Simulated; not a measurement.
hcp Mg, treated with PBE (PAW).

A relaxed, unreconstructed slab of the (11-20) face has 16 atoms, two equal faces of 28.763 Å² each and an energy of -30778.2445 eV. A bulk cell of 4 atoms with the same orientation and in-plane k mesh has -7695.2109 eV. Energies are extrapolated to zero smearing.

Run with plane-wave cutoff 500 eV, 12×10×1 k mesh (along the axes of the cell as run), Fermi–Dirac smearing 0.1 eV, scalar-relativistic PAW data made under PBE.

Worked out: γ = (E_slab − N E_bulk per atom)/2A = [-30778.2445 − 16 × (-7695.2109/4)]/(2 × 28.763) = 0.0452 eV/Å². With 16.022 J/m² per eV/Å² this is 0.72 J/m², or 1.30 eV per surface cell and face.
